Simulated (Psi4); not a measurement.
**SiH2F− (SMILES F[SiH2-]): KT2/aug-cc-pV(D+d)Z (density fitting)**

Aim: the vertical ionisation energy of SiH2F− at KT2/aug-cc-pV(D+d)Z (density fitting), from 2 runs. 

The calculation is run with Psi4 1.11.

5 further runs of the same task are left out: 2 that didn't finish, 3 set aside as unsound or not needed.

## 1. The system as given

The species is SiH2F− (4 atoms), meant as a singlet with charge -1. SMILES: `F[SiH2-]`. The coordinates come from a GFN2-xTB relaxation.

Bond lengths: F1–Si2 1.722 Å, Si2–H3 1.529 Å, Si2–H4 1.529 Å. Angles: F1–Si2–H3 96.1°, F1–Si2–H4 96.1°, H3–Si2–H4 99.3°.

## 2. Energy and one-electron properties at KT2/aug-cc-pV(D+d)Z (density fitting)

The input, input.json:

```json
{
  "schema_name": "qcschema_input",
  "schema_version": 1,
  "molecule": {
    "schema_name": "qcschema_molecule",
    "schema_version": 2,
    "symbols": ["F", "Si", "H", "H"],
    "geometry": [2.31345941, 1.30551729, -0.72540917, -0.21544768, -0.73999785, -0.83161178, -2.24000576, 1.2440634, -0.27075996, 0.14199402, -1.80958284, 1.827762],
    "molecular_charge": -1,
    "molecular_multiplicity": 1
  },
  "driver": "energy",
  "model": {
    "method": "kt2",
    "basis": "aug-cc-pV(D+d)Z"
  },
  "keywords": {
    "scf_type": "df",
    "scf_properties": ["MULTIPOLE(3)", "QUADRUPOLE", "DIPOLE", "MBIS_CHARGES", "NO_OCCUPATIONS"]
  }
}
```

Run with:

```bash
$ psi4 --qcschema input.json -n 1 --memory 1600MB
```

stdout:

```text
[...]
  Running in c1 symmetry.
[...]
  Nuclear repulsion =   52.569450698594501
[...]
  Multiplicity = 1
[...]
  Nalpha       = 13
  Nbeta        = 13
[...]
    Number of basis functions: 73
[...]
   @DF-RKS iter   1:  -394.19597455989197   -3.22211e-01   8.07486e-03 ADIIS/DIIS
[...]
   @DF-RKS iter   9:  -394.39586911294390   -3.01744e-08   5.18228e-07 DIIS
[...]
    Orbital Energies [Eh]
    ---------------------
    Doubly Occupied:
       1A    -65.959819     2A    -24.504851     3A     -4.968783
       4A     -3.339569     5A     -3.336041     6A     -3.333701
       7A     -0.865455     8A     -0.260467     9A     -0.157988
      10A     -0.149490    11A     -0.132236    12A     -0.063580
      13A      0.040071
[...]
  @DF-RKS Final Energy:  -394.39586911294390
   => Energetics <=
    Nuclear Repulsion Energy =             52.5694506985945011
    One-Electron Energy =                -652.9979340309200779
    Two-Electron Energy =                 242.1878871154638091
    DFT Exchange-Correlation Energy =     -36.1552728960822023
    Empirical Dispersion Energy =           0.0000000000000000
    VV10 Nonlocal Energy =                  0.0000000000000000
    Total Energy =                       -394.3958691129438989
[...]
 Multipole Moments:
 ------------------------------------------------------------------------------------
     Multipole            Electronic (a.u.)      Nuclear  (a.u.)        Total (a.u.)
 ------------------------------------------------------------------------------------
 L = 1.  Multiply by 2.5417464519 to convert [e a0] to [Debye]
 Dipole X            :          3.0786886           -2.5669381            0.5117505
 Dipole Y            :          1.4935905           -0.9771519            0.5164386
 Dipole Z            :         -1.3185314            1.4902976            0.1717661
 Magnitude           :                                                    0.7470616
 L = 2.  Multiply by 1.3450342976 to convert [e a0^2] to [Debye ang]
 Quadrupole XX       :        -65.4654925           44.2518405          -21.2136521
 Quadrupole XY       :        -26.9614368           25.9532528           -1.0081840
[...]
```

The result, in JSON:

```text
{
 "driver": "energy",
 "model": {
  "method": "kt2",
  "basis": "aug-cc-pV(D+d)Z"
 },
 "success": true,
 "return_result": -394.3958691129439,
 "properties": {
  "calcinfo_nbasis": 73,
  "calcinfo_nmo": 73,
  "calcinfo_nalpha": 13,
  "calcinfo_nbeta": 13,
  "calcinfo_natom": 4,
  "nuclear_repulsion_energy": 52.5694506985945,
  "return_energy": -394.3958691129439,
  "scf_one_electron_energy": -652.9979340309201,
  "scf_two_electron_energy": 242.1878871154638,
  "scf_xc_energy": -36.1552728960822,
  "scf_dipole_moment": [0.5117505453978524, 0.5164385735842842, 0.17176612000154545],
  "scf_total_energy": -394.3958691129439,
  "scf_iterations": 9
 }
}
```

Run time: 4.5 s. Hardware: 1 thread of Intel Xeon 6975P-C (Granite Rapids), shared host; peak memory 0.42 GiB.

Atomic charges (e):

| atom | MBIS |
| --- | --- |
| F1 | -0.306 |
| Si2 | -0.381 |
| H3 | -0.156 |
| H4 | -0.156 |

## 3. Doublet neutral SiH2F, same level

The input, job.in:

```
memory 1600 mb

molecule m {
  0 2
  F      1.224230     0.690850    -0.383870
  Si    -0.114010    -0.391590    -0.440070
  H     -1.185360     0.658330    -0.143280
  H      0.075140    -0.957590     0.967210
  units angstrom
}

set {
  reference uks
  scf_type  df
}

e_tot, wfn = energy("kt2/aug-cc-pV(D+d)Z", return_wfn=True)
oeprop(wfn, "MULTIPOLE(3)", "QUADRUPOLE", "DIPOLE", "MBIS_CHARGES", "NO_OCCUPATIONS")
print_variables()
```

Run with:

```bash
$ psi4 -n 1 job.in job.out
```

job.out:

```text
[...]
  Running in c1 symmetry.
[...]
  Nuclear repulsion =   52.569450630248966
[...]
  Multiplicity = 2
[...]
  Nalpha       = 13
  Nbeta        = 12
[...]
    Number of basis functions: 73
[...]
   @DF-UKS iter   1:  -394.22179352047152   -3.48030e-01   6.94427e-03 DIIS/ADIIS
[...]
   @DF-UKS iter   9:  -394.33151660800741   -1.86874e-08   6.55543e-07 DIIS
[...]
   @S^2 Observed:                7.520443681E-01
[...]
    Orbital Energies [Eh]
    ---------------------
    Alpha Occupied:
       1A    -66.241903     2A    -24.735936     3A     -5.248927
       4A     -3.619398     5A     -3.618060     6A     -3.614633
       7A     -1.092527     8A     -0.507082     9A     -0.391961
      10A     -0.374633    11A     -0.363782    12A     -0.299500
      13A     -0.239075
    Alpha Virtual:
      14A     -0.070912    15A     -0.022776    16A     -0.009879
      17A      0.028694    18A      0.030161    19A      0.050274
      20A      0.061562    21A      0.079535    22A      0.091495
      23A      0.102604    24A      0.116531    25A      0.118132
[...]
  @DF-UKS Final Energy:  -394.33151660800741
   => Energetics <=
    Nuclear Repulsion Energy =             52.5694506302489657
    One-Electron Energy =                -646.7168159742852822
    Two-Electron Energy =                 235.7480332994481955
    DFT Exchange-Correlation Energy =     -35.9321845634193195
    Empirical Dispersion Energy =           0.0000000000000000
    VV10 Nonlocal Energy =                  0.0000000000000000
    Total Energy =                       -394.3315166080074050
[...]
 Multipole Moments:
 ------------------------------------------------------------------------------------
     Multipole            Electronic (a.u.)      Nuclear  (a.u.)        Total (a.u.)
 ------------------------------------------------------------------------------------
 L = 1.  Multiply by 2.5417464519 to convert [e a0] to [Debye]
 Dipole X            :          2.0191761           -2.5669381           -0.5477620
 Dipole Y            :          0.4213706           -0.9771519           -0.5557813
 Dipole Z            :         -1.6767754            1.4902976           -0.1864779
 Magnitude           :                                                    0.8023155
 L = 2.  Multiply by 1.3450342976 to convert [e a0^2] to [Debye ang]
 Quadrupole XX       :        -59.0034384           44.2518405          -14.7515979
 Quadrupole XY       :        -26.1521216           25.9532529           -0.1988687
[...]
```

Run time: 5.1 s. Hardware: 1 thread of Intel Xeon 6975P-C (Granite Rapids), shared host; peak memory 0.42 GiB.

Atomic charges (e):

| atom | MBIS |
| --- | --- |
| F1 | -0.354 |
| Si2 | +0.628 |
| H3 | -0.137 |
| H4 | -0.137 |

## 4. Outcome

Level: KT2/aug-cc-pV(D+d)Z (density fitting).

```
                                                             quantity          value
                                         singlet SiH2F−: total energy  -394.39587 Eh
                                          singlet SiH2F−: HOMO energy        1.09 eV
                                          singlet SiH2F−: LUMO energy        3.35 eV
singlet SiH2F−: HOMO–LUMO gap (to an unbound level, set by the basis)        2.26 eV
                                  doublet neutral SiH2F: total energy  -394.33152 Eh
                                 doublet neutral SiH2F: dipole moment         2.04 D
            doublet neutral SiH2F: HOMO energy (highest over α and β)       -6.51 eV
             doublet neutral SiH2F: LUMO energy (lowest over α and β)       -4.65 eV
                                          doublet neutral SiH2F: ⟨S²⟩          0.752
                  vertical detachment energy (to the doublet neutral)       1.751 eV
```

What this shows: Removing an electron at fixed nuclei costs 1.75 eV (169 kJ/mol). −ε(HOMO) before ionisation, -1.09 eV, is 2.84 eV below this ionisation energy. The HOMO (singlet SiH2F−) lies at positive energy, 1.09 eV, as semi-local functionals often give for anions; only total energies tell whether the electron is bound.
